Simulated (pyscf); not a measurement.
One four-centre exchange on the singlet surface with elements of a group swapped. ωB97M-D3(BJ)/def2-TZVP, kJ/mol, from the separated reactants. Structures and frequencies: ωB97X-D3(BJ)/def2-SVP in PySCF.

```tsv
step	barrier	reaction energy	imaginary mode (i cm⁻¹)
`[FH]` + `[F][Sn]([F])([F])[Cl]` -> `[F][Sn]([F])([F])[F]` + `[ClH]`	(withheld)	(withheld)	593
`[ClH]` + `[F][Sn]([Cl])([Cl])[Cl]` → `[Cl][Sn]([Cl])([Cl])[Cl]` + `[FH]`	38.8	-30.8	545
```

Task: Fill in the missing entries.

Result: 
- `[FH]` + `[F][Sn]([F])([F])[Cl]` -> `[F][Sn]([F])([F])[F]` + `[ClH]`, barrier: 57.2
- `[FH]` + `[F][Sn]([F])([F])[Cl]` -> `[F][Sn]([F])([F])[F]` + `[ClH]`, reaction energy: +38.4

Row 1: On the reactant side the descent ends in an adduct with a F–Sn contact (not fully relaxed), 22.2 kJ/mol under the separated species and 77.7 kJ/mol under the saddle at ωB97X-D3(BJ)/def2-TZVP. On the product side the descent ends in an adduct with a Cl–Sn contact, 29.7 kJ/mol under the separated species and 35.5 kJ/mol under the saddle at ωB97X-D3(BJ)/def2-TZVP. Row 2: On the reactant side the descent ends in a complex, 18.0 kJ/mol under the separated species and 44.2 kJ/mol under the saddle at ωB97X-D3(BJ)/def2-TZVP. Each row is the saddle that its search found. Elements past Kr carry the def2 core potentials, without spin-orbit coupling.
